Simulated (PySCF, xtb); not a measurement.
Homolysis of single bonds, series formyl-X. Isolated molecules, 0 K electronic values unless said otherwise. One relaxed conformer stands for each flexible species; it need not be the lowest. Strings in code marks are SMILES.

Quantity: homolytic bond dissociation enthalpy at 298 K (no spin–orbit term), in kcal/mol. Enthalpy corrections at 298 K come from GFN2-xTB frequencies (xtb).

A: O–C bond of `COC=O` (C–O–C–O torsion 0°), giving `C[O]` and `[CH]=O`
B: C–O bond of `COC=O` (C–O–C–O torsion 0°), giving `[CH3]` and `[O]C=O`
C: C–S bond of `CSC=O` (C–S–C–O torsion 0°), giving `O=C[S]` and `[CH3]`
D: N–C bond of `NC=O`, giving `[CH]=O` and `[NH2]`
E: C–C bond of `O=CC=O` (O–C–C–O torsion 180°), giving `[CH]=O` and `[CH]=O`

### Question
Rank these by homolytic bond dissociation enthalpy at 298 K (no spin–orbit term) (lowest first), as frozen-core MP2/6-31G* // PBE0-D3(BJ)/def2-TZVP (PySCF) gives it.

### Answer
E (72.5 kcal/mol), C (77.0 kcal/mol), D (101.5 kcal/mol), B (104.1 kcal/mol), A (104.9 kcal/mol)
